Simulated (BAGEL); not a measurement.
**singlet [SiNH4]+, step by step**

We compute the energy (singlet [SiNH4]+, HF/6-31G), then a single-point energy (doublet SiNH4, CASSCF(3,3)/6-31G) of H4NSi. 

The calculation is run with BAGEL 1.2.2.

3 further runs of the same task are left out: 3 set aside as unsound or not needed.

### 1 The system as given

The species is [SiNH4]+ (6 atoms), meant as a singlet with charge +1. SMILES of the parent species: `N[SiH2]`. Geometry: relaxed at PBE0-D4/def2-TZVP. This is one conformer, not always the lowest. That shape belongs to the parent species and isn't relaxed for this state.

Bond lengths: N1–Si2 1.725 Å, N1–H3 1.008 Å, N1–H4 1.008 Å, Si2–H5 1.493 Å, Si2–H6 1.493 Å. Angles: N1–Si2–H5 107.3°, N1–Si2–H6 107.3°, Si2–N1–H3 119.9°, Si2–N1–H4 119.9°, H5–Si2–H6 110.5°, H3–N1–H4 110.9°.

### 2 The energy at HF/6-31G (density fitting with svp-jkfit) (run 1)

Input file input.json:

```json
{ "bagel": [

{
  "title": "molecule",
  "basis": "6-31g",
  "df_basis": "svp-jkfit",
  "angstrom": true,
  "geometry": [
    { "atom": "N", "xyz": [      -0.062300,      -0.863500,       0.020900 ] },
    { "atom": "Si", "xyz": [       0.307400,       0.815300,       0.161600 ] },
    { "atom": "H", "xyz": [       0.565000,      -1.475900,      -0.476400 ] },
    { "atom": "H", "xyz": [      -0.503600,      -1.346500,       0.787600 ] },
    { "atom": "H", "xyz": [       0.657400,       1.307800,      -1.204100 ] },
    { "atom": "H", "xyz": [      -0.921600,       1.498900,       0.664300 ] }
  ]
},

{ "title": "hf", "charge": 1 },

{ "title": "print", "file": "orbitals.molden", "orbitals": true }

]}
```

Run with:

```console
BAGEL_NUM_THREADS=1 BAGEL input.json > input.out
```

Log:

```text
* using 1 threads per process

  ===============================================================
  ===============================================================

  *** Geometry ***

  { "atom" : "N", "xyz" : [     -0.117730,     -1.631779,      0.039495 ] },
  { "atom" : "Si", "xyz" : [      0.580902,      1.540694,      0.305380 ] },
  { "atom" : "H", "xyz" : [      1.067695,     -2.789047,     -0.900266 ] },
  { "atom" : "H", "xyz" : [     -0.951666,     -2.544516,      1.488348 ] },
  { "atom" : "H", "xyz" : [      1.242306,      2.471384,     -2.275419 ] },
  { "atom" : "H", "xyz" : [     -1.741572,      2.832510,      1.255345 ] },

  Number of auxiliary basis functions:      277

  Since a DF basis is specified, we compute 2- and 3-index integrals:
    o Being stored without compression. Storage requirement is 0.002 GB

  Number of basis functions:       30
  Number of electrons      :       25

    * METHOD: MOLECULE                             0.06

  *** RHF ***

  === Nuclear Repulsion ===
    57.5910712154

      * DIIS with orbital gradients will be used.

  === RHF iteration (6-31g) ===
      0       -345.22253504          0.03172873           0.00
      1       -345.28656116          0.02494919           0.00
      2       -345.32871240          0.00203181           0.00
      3       -345.32945111          0.00042958           0.00
      4       -345.32949930          0.00019419           0.00
      5       -345.32951076          0.00004530           0.00
      6       -345.32951148          0.00001016           0.00
      7       -345.32951151          0.00000232           0.00
      8       -345.32951151          0.00000096           0.00
      9       -345.32951151          0.00000040           0.00
     10       -345.32951151          0.00000010           0.00
     11       -345.32951151          0.00000002           0.00
     12       -345.32951151          0.00000001           0.00
    * SCF iteration converged.

    * Permanent dipole moment:
           (   -0.695540,    -0.247524,    -0.562505) a.u.

    * METHOD: HF                                   0.11

    * METHOD: PRINT                                0.00

  ===============================================================
```

It took 0.3 s on 1 thread of Arm Neoverse V1, shared host; peak memory 0.14 GiB.

### 3 Doublet neutral SiNH4: the energy at CASSCF(3,3)/6-31G (density fitting with svp-jkfit) (run 2)

Input file casscf.json:

```json
{ "bagel": [

{
  "title": "molecule",
  "basis": "6-31g",
  "df_basis": "svp-jkfit",
  "angstrom": true,
  "geometry": [
    { "atom": "N", "xyz": [   -0.062300,   -0.863500,    0.020900 ] },
    { "atom": "Si", "xyz": [    0.307400,    0.815300,    0.161600 ] },
    { "atom": "H", "xyz": [    0.565000,   -1.475900,   -0.476400 ] },
    { "atom": "H", "xyz": [   -0.503600,   -1.346500,    0.787600 ] },
    { "atom": "H", "xyz": [    0.657400,    1.307800,   -1.204100 ] },
    { "atom": "H", "xyz": [   -0.921600,    1.498900,    0.664300 ] }
  ]
},
{
  "title": "hf",
  "charge": 1
},
{
  "title": "casscf",
  "nstate": 1,
  "nact": 3,
  "nclosed": 11,
  "charge": 0,
  "nspin": 1,
  "active": [11, 13, 15],
  "maxiter": 200,
  "natocc": true
},
{
  "title": "print",
  "file": "orbitals.molden",
  "orbitals": true
}

]}
```

Run with:

```console
BAGEL_NUM_THREADS=1 BAGEL casscf.json > casscf.out
```

Log:

```text
* using 1 threads per process

  ===============================================================
  ===============================================================

  *** Geometry ***

  { "atom" : "N", "xyz" : [     -0.117730,     -1.631779,      0.039495 ] },
  { "atom" : "Si", "xyz" : [      0.580902,      1.540694,      0.305380 ] },
  { "atom" : "H", "xyz" : [      1.067695,     -2.789047,     -0.900266 ] },
  { "atom" : "H", "xyz" : [     -0.951666,     -2.544516,      1.488348 ] },
  { "atom" : "H", "xyz" : [      1.242306,      2.471384,     -2.275419 ] },
  { "atom" : "H", "xyz" : [     -1.741572,      2.832510,      1.255345 ] },

  Number of auxiliary basis functions:      277

  Since a DF basis is specified, we compute 2- and 3-index integrals:
    o Being stored without compression. Storage requirement is 0.002 GB

  Number of basis functions:       30
  Number of electrons      :       25

    * METHOD: MOLECULE                             0.06

  *** RHF ***

  === Nuclear Repulsion ===
    57.5910712154

      * DIIS with orbital gradients will be used.

  === RHF iteration (6-31g) ===
      0       -345.22253504          0.03172873           0.00
      1       -345.28656116          0.02494919           0.00
      2       -345.32871240          0.00203181           0.00
      3       -345.32945111          0.00042958           0.00
      4       -345.32949930          0.00019419           0.00
      5       -345.32951076          0.00004530           0.00
      6       -345.32951148          0.00001016           0.00
      7       -345.32951151          0.00000232           0.00
      8       -345.32951151          0.00000096           0.00
      9       -345.32951151          0.00000040           0.00
     10       -345.32951151          0.00000010           0.01
     11       -345.32951151          0.00000002           0.00
     12       -345.32951151          0.00000001           0.00
    * SCF iteration converged.

    * Permanent dipole moment:
           (   -0.695540,    -0.247524,    -0.562505) a.u.

    * METHOD: HF                                   0.11

  ---------------------------
      CASSCF calculation
  ---------------------------

    ==== Active orbitals : =====
         Orbital 11
         Orbital 13
         Orbital 15
    ============================

    * nstate   :      1
    * nclosed  :     11
    * nact     :      3
    * nvirt    :     16
  === CASSCF iteration (6-31g) ===

    * Using the second-order algorithm

      0  0      -345.57703573     2.45e-02      0.01

      1  0      -345.60105699     1.52e-03      0.04

      2  0      -345.60375574     2.83e-04      0.03

      3  0      -345.60405749     1.07e-04      0.03

      4  0      -345.60406658     3.78e-05      0.03

      5  0      -345.60406683     9.95e-06      0.03

      6  0      -345.60406684     2.34e-06      0.04

      7  0      -345.60406684     5.25e-07      0.04

      8  0      -345.60406684     1.15e-07      0.04

      9  0      -345.60406684     2.49e-08      0.03

     10  0      -345.60406684     5.67e-09      0.04

    * Second-order optimization converged. *

     guess   0:   closed 1..                  open .1.

  === FCI iteration ===

      0  0      -345.59917113     2.68e-02      0.00
      1  0      -345.60405038     1.15e-03      0.00
      2  0      -345.60406683     2.87e-05      0.00
      3  0      -345.60406684     8.16e-09      0.00
      4  0      -345.60406684     2.25e-10      0.00
      5  0 *    -345.60406684     1.61e-11      0.00

     * ci vector, state   0, <S^2> = 0.7500
       2a.    -0.9981514995
       .a2    -0.0606830510

    * METHOD: CASSCF                               0.38

    * METHOD: PRINT                                0.00

  ===============================================================
```

Run time: 0.69 s. Hardware: 1 thread of Arm Neoverse V1, shared host; peak memory 0.14 GiB.

### 4 Results

| quantity | value |
| --- | --- |
| run 1, HF/6-31G: total energy | -345.32951 Eh |
| run 1, HF/6-31G: HOMO energy | -18.19 eV |
| run 1, HF/6-31G: LUMO energy | -6.67 eV |
| run 1, HF/6-31G: HOMO–LUMO gap | 11.52 eV |
| doublet neutral SiNH4: total energy | -345.60407 Eh |
